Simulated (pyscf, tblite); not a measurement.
Routes from `[FH]` + `[F][Sn][F]` [singlet]

Candidate steps break at most two bonds and form at most two. Each was searched with GFN2-xTB (tblite) first. Optimised with ωB97X-D3(BJ)/def2-SVP in PySCF. MP2 and CC: frozen core, UHF for open shells. ΔMP2 is the change of the MP2 total energy from the triple- to the quadruple-zeta basis. Energies: CCSD(T)/def2-TZVPP + ΔMP2(QZVPP), kcal/mol, from the separated reactants, singlet surface; ΔG‡ with ideal gas, 1 atm, RRHO with modes under 100 cm⁻¹ raised to 100, one conformer, R ln 2 for chiral ones without a mode under 150 cm⁻¹.

| products | type | ΔE‡ | ΔE | ΔG‡ 298 K | ΔG‡ 900 K | ν‡ (cm⁻¹) |
|---|---|---|---|---|---|---|
| F–Sn:–F [singlet] + HF | four-centre exchange | -7.9 | 0.0 | – | – | 317i |
| F–SnH(F)–F | insertion | 47.5 | +2.2 | 54.5 | 73.3 | 1318i |

A dash marks a saddle under its separated products, where this table gives no free-energy barrier. Row 1: On the reactant side the descent ends in an adduct with a F–Sn contact, 12.3 kcal/mol under the separated species and 2.2 kcal/mol under the saddle at ωB97X-D3(BJ)/def2-TZVP. On the product side the descent ends in an adduct with a F–Sn contact, 12.3 kcal/mol under the separated species and 2.2 kcal/mol under the saddle at ωB97X-D3(BJ)/def2-TZVP. Row 2: On the reactant side the descent ends in a complex (not fully relaxed), 4.9 kcal/mol under the separated species and 49.9 kcal/mol under the saddle at ωB97X-D3(BJ)/def2-TZVP. 

Candidates for which no direct saddle was found, with how the search ended (this doesn't prove that none exists):
- F–F + F–SnH:: saddle search did not converge

Plain bond fissions and candidates not yet searched are not listed, and one of them may be faster. Each barrier is that of the saddle found; lower ones may exist. The CCSD(T) − MP2 part came from the unnamed code, without density fitting, on the same reference. The frozen core leaves the outer d or s,p core shells of the metals and heavy elements correlated in the MP2 and CC values, and def2-TZVPP describes them poorly, which can shift differences by a few kcal/mol. Elements past Kr carry the def2 core potentials, without spin-orbit coupling.
